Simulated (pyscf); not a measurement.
# Routes from `[SiH][SH]` [singlet] + `[H][H]`

Candidate steps break at most two bonds and form at most two. Each was searched with GFN2-xTB (tblite) first. Optimised with ωB97X-D3(BJ)/def2-SVP in PySCF. Energies: ωB97M-D3(BJ)/def2-TZVP, eV, from the separated reactants, singlet surface; ΔG‡ with ideal gas, 1 atm, RRHO with modes under 100 cm⁻¹ raised to 100, one conformer, R ln 2 for chiral ones without a mode under 150 cm⁻¹.

```
products                                     type   ΔE‡     ΔE  ΔG‡ 298 K  ΔG‡ 900 K  ν‡ (cm⁻¹)
--------------------  ---------------------------  ----  -----  ---------  ---------  ---------
H₃Si–SH                                 insertion  0.84  -1.82       1.21       1.96      1258i
H₂S + SiH₂ [singlet]         four-centre exchange  0.95  +1.12          –          –      1163i
H₂Si=S + H₂           concerted two-bond exchange  1.84  -0.40       2.19       3.01      1906i
```

A dash marks a saddle under its separated products, where this table gives no free-energy barrier. Row 2: On the product side the descent ends in an adduct with a S–Si contact, 0.95 eV under the separated species and 0.66 eV under the saddle at ωB97X-D3(BJ)/def2-TZVP. 

Plain bond fissions and candidates not yet searched are not listed, and one of them may be faster. Each barrier is that of the saddle found; lower ones may exist.
